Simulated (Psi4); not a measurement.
# B3LYP/cc-pVDZ run of P2H4 (SMILES PP)

What is the energy change on altering one bond length of P2H4 at B3LYP/cc-pVDZ? 

Program for the calculation: Psi4 1.11.

### 1 The molecule

The species is P2H4 (6 atoms), meant as a singlet with charge 0. As SMILES, `PP`. The shape is that of a PBE0-D4/def2-TZVP optimisation. This is one conformer, not always the lowest.

Bond lengths: P1–P2 2.227 Å, P1–H3 1.422 Å, P1–H4 1.422 Å, P2–H5 1.422 Å, P2–H6 1.422 Å. Angles: P1–P2–H5 93.6°, P1–P2–H6 93.6°, P2–P1–H3 93.6°, P2–P1–H4 93.6°, H5–P2–H6 92.0°, H3–P1–H4 92.0°.

### 2 The energy at B3LYP/cc-pVDZ

Input file calc.in:

```
memory 1.6 GB

molecule {
  0 1
  P      0.68993901    -1.98194476    -0.15552446
  P     -0.69012798     1.98251168     0.14758761
  H     -0.93919388    -2.87540727     1.78579119
  H     -1.08111232    -2.63219952    -2.06906113
  H      0.95015430     2.88107645    -1.78182276
  H      1.07034088     2.62596342     2.07302956
  units bohr
  symmetry c1
}

set {
  reference            rks
  puream               true
  scf_type             pk
  dft_radial_points    99
  dft_spherical_points 590
}

e = energy('b3lyp/cc-pVDZ')
```

Run with:

```
psi4 calc.in calc.out -n 1
```

calc.out:

```text
[...]
  Running in c1 symmetry.
[...]
  Nuclear repulsion =   88.619053925091251
[...]
  Multiplicity = 1
[...]
  Nalpha       = 17
  Nbeta        = 17
[...]
    Number of basis functions: 56
[...]
   @RKS iter   1:  -685.08412743613644   -2.50068e-01   4.66944e-03 DIIS/ADIIS
[...]
   @RKS iter   7:  -685.13423837932737   -3.52918e-09   7.94569e-08 DIIS
[...]
    Orbital Energies [Eh]
    ---------------------
    Doubly Occupied:
       1A    -77.089541     2A    -77.089536     3A     -6.560880
       4A     -6.560867     5A     -4.722546     6A     -4.722326
       7A     -4.722322     8A     -4.722303     9A     -4.718425
      10A     -4.718371    11A     -0.687475    12A     -0.587811
      13A     -0.411845    14A     -0.364762    15A     -0.342230
      16A     -0.326027    17A     -0.241323
[...]
  @RKS Final Energy:  -685.13423837932737
   => Energetics <=
    Nuclear Repulsion Energy =             88.6190539250912508
    One-Electron Energy =               -1122.8045416732916237
    Two-Electron Energy =                 387.7152816130643487
    DFT Exchange-Correlation Energy =     -38.6640322441913824
    Empirical Dispersion Energy =           0.0000000000000000
    VV10 Nonlocal Energy =                  0.0000000000000000
    Total Energy =                       -685.1342383793273711
[...]
 Multipole Moments:
 ------------------------------------------------------------------------------------
     Multipole            Electronic (a.u.)      Nuclear  (a.u.)        Total (a.u.)
 ------------------------------------------------------------------------------------
 L = 1.  Multiply by 2.5417464519 to convert [e a0] to [Debye]
 Dipole X            :         -0.0001909            0.0002725            0.0000816
 Dipole Y            :          0.0007557           -0.0008175           -0.0000618
 Dipole Z            :         -0.0100696            0.0114446            0.0013750
 Magnitude           :                                                    0.0013788
[...]
```

It took 11 s on 1 thread of Intel Xeon Platinum 8259CL at 2.50GHz (Skylake/Cascade Lake), shared host; peak memory 0.85 GiB.

### 3 The distorted shape at the same level

Input file h4p2.dat:

```
memory 1600 MB

molecule m {
  0 1
  P     -0.19024251    -2.30365173    -1.11818685
  P     -1.57030950     1.66080470    -0.81507478
  H     -1.81937540    -3.19711425     0.82312880
  H     -1.96129383    -2.95390649    -3.03172353
  H      0.06997278     2.55936947    -2.74448516
  H      1.07034088     2.62596342     2.07302956
  units bohr
  symmetry c1
}

set {
  basis                cc-pVDZ
  puream               true
  scf_type             pk
  dft_radial_points    99
  dft_spherical_points 590
}

energy_value, wavefunction = energy("b3lyp", return_wfn=True)
```

Run with:

```
psi4 -n 1 h4p2.dat h4p2.out
```

h4p2.out:

```text
[...]
  Running in c1 symmetry.
[...]
  Nuclear repulsion =   86.238894924406409
[...]
  Multiplicity = 1
[...]
  Nalpha       = 17
  Nbeta        = 17
[...]
    Number of basis functions: 56
[...]
   @RKS iter   1:  -685.00506525521939   -3.46609e-01   4.90306e-03 DIIS/ADIIS
[...]
   @RKS iter   8:  -685.06644689545283   -3.75425e-08   9.01520e-07 DIIS
[...]
    Orbital Energies [Eh]
    ---------------------
    Doubly Occupied:
       1A    -77.122813     2A    -77.096446     3A     -6.588469
       4A     -6.567733     5A     -4.751078     6A     -4.749270
       7A     -4.746272     8A     -4.729329     9A     -4.729097
      10A     -4.725282    11A     -0.686488    12A     -0.577579
      13A     -0.404768    14A     -0.358431    15A     -0.336546
      16A     -0.303424    17A     -0.247527
[...]
  @RKS Final Energy:  -685.06644689545283
   => Energetics <=
    Nuclear Repulsion Energy =             86.2388949244064094
    One-Electron Energy =               -1117.7113998373201866
    Two-Electron Energy =                 384.9727723245530342
    DFT Exchange-Correlation Energy =     -38.5667143070919138
    Empirical Dispersion Energy =           0.0000000000000000
    VV10 Nonlocal Energy =                  0.0000000000000000
    Total Energy =                       -685.0664468954527138
[...]
 Multipole Moments:
 ------------------------------------------------------------------------------------
     Multipole            Electronic (a.u.)      Nuclear  (a.u.)        Total (a.u.)
 ------------------------------------------------------------------------------------
 L = 1.  Multiply by 2.5417464519 to convert [e a0] to [Debye]
 Dipole X            :         -0.6419106            0.4233324           -0.2185781
 Dipole Y            :         -0.3354150            0.1538112           -0.1816037
 Dipole Z            :         -0.7881383            0.4741490           -0.3139893
 Magnitude           :                                                    0.4234921
[...]
```

Wall time 11 s (1 thread of Intel Xeon Platinum 8259CL at 2.50GHz (Skylake/Cascade Lake), shared host); peak memory 0.84 GiB.

### 4 Results

Level: B3LYP/cc-pVDZ.

| quantity | value |
| --- | --- |
| first shape: total energy | -685.13424 Eh |
| first shape: dipole moment | 0.00 D |
| first shape: HOMO energy | -6.57 eV |
| first shape: LUMO energy | -0.01 eV |
| first shape: HOMO–LUMO gap | 6.56 eV |
| distorted shape: total energy | -685.06645 Eh |
| distorted shape: dipole moment | 1.08 D |
| distorted shape: HOMO energy | -6.74 eV |
| distorted shape: LUMO energy | -2.30 eV |
| distorted shape: HOMO–LUMO gap | 4.44 eV |
| energy change with the P2–H6 bond stretched from 1.422 to 2.133 Å | 1.845 eV |

In words: With the P2–H6 bond stretched from 1.422 to 2.133 Å the energy rises by 1.84 eV (178 kJ/mol). The first shape isn't relaxed at this level, so the change isn't measured from a minimum.
